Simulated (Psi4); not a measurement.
# BPH6 (B(PH3)H3) at BP86/6-311+G(d,p) (density fitting)

Aim: the vertical electron affinity of BPH6 (B(PH3)H3) at BP86/6-311+G** (density fitting), from 2 runs. 

The results are computed with Psi4 1.11.

2 further runs of the same task are left out: 2 set aside as unsound or not needed.

## (1) The structure to begin with

The species is BPH6 (8 atoms), meant as a singlet with charge 0. SMILES: `[H]B([H])([H])<-P`. The coordinates come from a GFN2-xTB relaxation.

Bond lengths: B1–P2 1.907 Å, P2–H3 1.387 Å, P2–H4 1.387 Å, P2–H5 1.386 Å, B1–H6 1.192 Å, B1–H7 1.192 Å, B1–H8 1.192 Å. Some angles: B1–P2–H3 120.6°, B1–P2–H4 120.5°, B1–P2–H5 120.9°, P2–B1–H6 104.7°, P2–B1–H7 104.9°, P2–B1–H8 104.7°, H3–P2–H4 96.3°, H3–P2–H5 96.3°, H4–P2–H5 96.3°, H6–B1–H7 113.8°.

## (2) A single-point energy at BP86/6-311+G(d,p) (density fitting)

File job.py:

```python
import psi4

psi4.set_memory(1600000000)
psi4.set_num_threads(1)
psi4.set_output_file('bh6p.out', False)

molecule = psi4.geometry("""
0 1
B     -0.004140     0.009780    -1.104760
P      0.000940    -0.006010     0.801710
H      0.666740     0.979640     1.514180
H      0.533980    -1.081780     1.495680
H     -1.183970     0.064230     1.517500
H      1.146420    -0.047370    -1.409760
H     -0.529480     1.037440    -1.400820
H     -0.630480    -0.955930    -1.413720
""")

psi4.set_options({
    'reference': 'rks',
})

energy_value, wavefunction = psi4.energy("bp86/6-311+G**", return_wfn=True)
print(f'total energy {energy_value:.8f} hartree = {energy_value * 27.211386:.5f} eV')
```

On the command line:

```bash
$ python job.py
```

bh6p.out:

```text
[...]
  Running in c1 symmetry.
[...]
  Nuclear repulsion =   59.968741288132449
[...]
  Multiplicity = 1
[...]
  Nalpha       = 13
  Nbeta        = 13
[...]
    Number of basis functions: 88
[...]
   @DF-RKS iter   1:  -369.47679438993174   -2.06490e-02   8.87523e-03 DIIS/ADIIS
[...]
   @DF-RKS iter   8:  -369.82952810430902   -5.13692e-08   6.40885e-07 DIIS
[...]
    Orbital Energies [Eh]
    ---------------------
    Doubly Occupied:
       1A    -76.383827     2A     -6.448340     3A     -6.361168
       4A     -4.577070     5A     -4.577070     6A     -4.573201
       7A     -0.654299     8A     -0.463402     9A     -0.401653
      10A     -0.401599    11A     -0.297529    12A     -0.272759
      13A     -0.272620
[...]
  @DF-RKS Final Energy:  -369.82952810430902
   => Energetics <=
    Nuclear Repulsion Energy =             59.9687412881324491
    One-Electron Energy =                -627.1578298364199782
    Two-Electron Energy =                 226.9606414790031295
    DFT Exchange-Correlation Energy =     -29.6010810350246913
    Empirical Dispersion Energy =           0.0000000000000000
    VV10 Nonlocal Energy =                  0.0000000000000000
    Total Energy =                       -369.8295281043090199
[...]
 Multipole Moments:
 ------------------------------------------------------------------------------------
     Multipole            Electronic (a.u.)      Nuclear  (a.u.)        Total (a.u.)
 ------------------------------------------------------------------------------------
 L = 1.  Multiply by 2.5417464519 to convert [e a0] to [Debye]
 Dipole X            :         -0.0028840            0.0071256            0.0042416
 Dipole Y            :         -0.0119241           -0.0009053           -0.0128295
 Dipole Z            :          1.9845886           -0.4132754            1.5713132
 Magnitude           :                                                    1.5713713
[...]
```

Standard output:

```text
total energy -369.82952810 hartree = -10063.57404 eV
```

Wall time 6 s (1 thread of Intel Xeon Platinum 8488C (Sapphire Rapids), shared host); peak memory 0.61 GiB.

## (3) The doublet anion

File job.json:

```json
{
  "schema_name": "qcschema_input",
  "schema_version": 1,
  "molecule": {
    "schema_name": "qcschema_molecule",
    "schema_version": 2,
    "symbols": ["B", "P", "H", "H", "H", "H", "H", "H"],
    "geometry": [-0.00782347, 0.01848152, -2.08769383, 0.00177634, -0.01135725, 1.51501233, 1.259956, 1.8512513, 2.8613855, 1.00907596, -2.04426793, 2.82642557, -2.23737904, 0.12137711, 2.86765939, 2.16641982, -0.08951633, -2.6640603, -1.00057219, 1.96047747, -2.64716615, -1.19143453, -1.80644589, -2.67154362],
    "molecular_charge": -1,
    "molecular_multiplicity": 2
  },
  "driver": "energy",
  "model": {
    "method": "bp86",
    "basis": "6-311+G**"
  },
  "keywords": {
    "reference": "uks"
  }
}
```

On the command line:

```bash
$ psi4 --qcschema job.json -n 1 --memory 1600MB
```

stdout:

```text
[...]
  Running in c1 symmetry.
[...]
  Nuclear repulsion =   59.968741343062007
[...]
  Multiplicity = 2
[...]
  Nalpha       = 14
  Nbeta        = 13
[...]
    Number of basis functions: 88
[...]
   @DF-UKS iter   1:  -369.09944264173043    3.56703e-01   1.12956e-02 ADIIS/DIIS
[...]
   @DF-UKS iter  10:  -369.81401154097085   -9.46784e-09   2.35848e-07 DIIS
[...]
   @S^2 Observed:                7.501763762E-01
[...]
    Orbital Energies [Eh]
    ---------------------
    Alpha Occupied:
       1A    -76.217005     2A     -6.313879     3A     -6.196360
       4A     -4.412128     5A     -4.412125     6A     -4.408491
       7A     -0.494998     8A     -0.323551     9A     -0.242253
      10A     -0.242227    11A     -0.156390    12A     -0.141172
      13A     -0.141044    14A      0.073008
    Alpha Virtual:
      15A      0.112243    16A      0.112259    17A      0.115659
      18A      0.135361    19A      0.138931    20A      0.139158
      21A      0.151320    22A      0.151354    23A      0.179305
      24A      0.197248    25A      0.227373    26A      0.227474
[...]
  @DF-UKS Final Energy:  -369.81401154097085
   => Energetics <=
    Nuclear Repulsion Energy =             59.9687413430620069
    One-Electron Energy =                -631.1019205640377550
    Two-Electron Energy =                 231.0328438224659067
    DFT Exchange-Correlation Energy =     -29.7136761424609936
    Empirical Dispersion Energy =           0.0000000000000000
    VV10 Nonlocal Energy =                  0.0000000000000000
    Total Energy =                       -369.8140115409708528
[...]
 Multipole Moments:
 ------------------------------------------------------------------------------------
     Multipole            Electronic (a.u.)      Nuclear  (a.u.)        Total (a.u.)
 ------------------------------------------------------------------------------------
 L = 1.  Multiply by 2.5417464519 to convert [e a0] to [Debye]
 Dipole X            :         -0.0124263            0.0071256           -0.0053007
 Dipole Y            :          0.0191011           -0.0009053            0.0181957
 Dipole Z            :         -1.6526437           -0.4132754           -2.0659191
 Magnitude           :                                                    2.0660060
[...]
```

The result, in JSON:

```text
{
 "driver": "energy",
 "model": {
  "method": "bp86",
  "basis": "6-311+G**"
 },
 "success": true,
 "return_result": -369.81401154097085,
 "properties": {
  "calcinfo_nbasis": 88,
  "calcinfo_nmo": 88,
  "calcinfo_nalpha": 14,
  "calcinfo_nbeta": 13,
  "calcinfo_natom": 8,
  "nuclear_repulsion_energy": 59.96874134306201,
  "return_energy": -369.81401154097085,
  "scf_one_electron_energy": -631.1019205640378,
  "scf_two_electron_energy": 231.0328438224659,
  "scf_xc_energy": -29.713676142460994,
  "scf_dipole_moment": [-0.00530065263015686, 0.018195703475408054, -2.0659191123903353],
  "scf_total_energy": -369.81401154097085,
  "scf_iterations": 10
 }
}
```

It took 8.7 s on 1 thread of Intel Xeon Platinum 8488C (Sapphire Rapids), shared host; peak memory 0.62 GiB.

## (4) Summary of results

At BP86/6-311+G** (density fitting):

| quantity | value |
| --- | --- |
| singlet BPH6: total energy | -369.82953 Eh |
| singlet BPH6: dipole moment | 3.99 D |
| singlet BPH6: HOMO energy | -7.42 eV |
| singlet BPH6: LUMO energy | -0.81 eV |
| singlet BPH6: HOMO–LUMO gap | 6.60 eV |
| doublet anion: total energy | -369.81401 Eh |
| doublet anion: HOMO energy (highest over α and β) | 1.99 eV |
| doublet anion: LUMO energy (lowest over α and β) | 2.55 eV |
| doublet anion: ⟨S²⟩ | 0.750 |
| vertical electron affinity (to the doublet anion) | -0.422 eV |

The anion lies 0.42 eV (9.7 kcal/mol) above the neutral: the electron isn't bound at this level, and such a value depends on the basis. The HOMO (doublet anion) lies at positive energy, 1.99 eV, as semi-local functionals often give for anions; only total energies tell whether the electron is bound.
